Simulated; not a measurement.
Born–Oppenheimer molecular dynamics of C$_{3}$H$_{7}$NS (12 atoms, charge 0, multiplicity 1). It goes on from the last frame of an earlier run, with new velocities.

Computed with RKS PBE0-D4/6-31G.

- ensemble: NVT, Langevin thermostat
- time step: 3 fs
- steps asked: 40
- set temperature: 500 K
- friction: 0.01 /fs
- seed: 465226

First frame:

```xyz
12
Properties=species:S:1:pos:R:3
C -1.443 -0.298 0.505
N -0.434 0.757 0.510
C 0.784 0.717 -0.066
C 1.230 -0.548 -0.747
S 1.835 2.062 0.140
H -2.390 0.139 0.826
H -1.566 -0.709 -0.520
H -1.179 -1.106 1.180
H -0.599 1.597 1.051
H 2.306 -0.473 -0.976
H 0.693 -0.671 -1.673
H 1.060 -1.439 -0.115
```

(1) What does the run give?

(2) What happens to the structure?

(3) How do temperature and energy run in time?

## Answers

(1) All steps were run.

```yaml
steps_done: 40
time_covered: 120 fs
mean_temperature_over_the_second_half: 198230 K
spread_of_the_potential_energy_over_the_second_half: 946.8 meV per atom
mean_potential_energy_of_the_second_half_above_the_start: 2910.8 meV per atom
```

The temperature shot up to 330000 K, far beyond the bath's, so the integration failed: the time step of 3 fs is too long for the fastest motions that this run met, and the later frames carry no physical meaning.

(2) Parted: C1–H6 1.09 → 2.37 Å, C1–H7 1.11 → 16.44 Å, C1–H8 1.09 → 4.05 Å, N2–H9 1.01 → 9.64 Å, C3–C4 1.50 → 8.64 Å, C4–H10 1.10 → 16.63 Å. It ends as C + C2NS + H + H + H + H + H + H + H. Pairs count as bonded within 1.25 times the sum of covalent radii (0.12 Å more for H–H). The details hang on the random start.

(3) 
```tsv
time (fs)	T (K)	potential energy less start (eV)
0.0	458	0.000
3.0	294	0.449
6.0	274	0.514
9.0	289	1.062
12.0	451	1.305
15.0	471	1.281
18.0	677	0.366
21.0	1018	1.237
24.0	2352	3.315
27.0	1201	5.153
30.0	856	5.602
33.0	734	5.727
36.0	354	6.600
39.0	413	6.580
42.0	762	6.013
45.0	833	6.727
48.0	1646	8.134
51.0	737	9.625
54.0	873	9.137
57.0	1660	8.262
60.0	2662	6.233
63.0	83018	22.401
66.0	334873	15.201
69.0	317532	20.917
72.0	294384	26.159
75.0	280167	27.794
78.0	278759	27.112
81.0	261701	30.205
84.0	247342	36.118
87.0	230842	39.017
90.0	217562	41.130
93.0	207150	43.549
96.0	194276	44.296
99.0	181600	44.283
102.0	170640	43.707
105.0	161102	42.570
108.0	152323	41.780
111.0	142546	41.684
114.0	135306	46.692
117.0	135317	45.602
120.0	133719	47.056
```

Time of the run: 4.8 min on 1 thread of Arm Neoverse V2, on a shared host, peak memory 0.24 GiB.
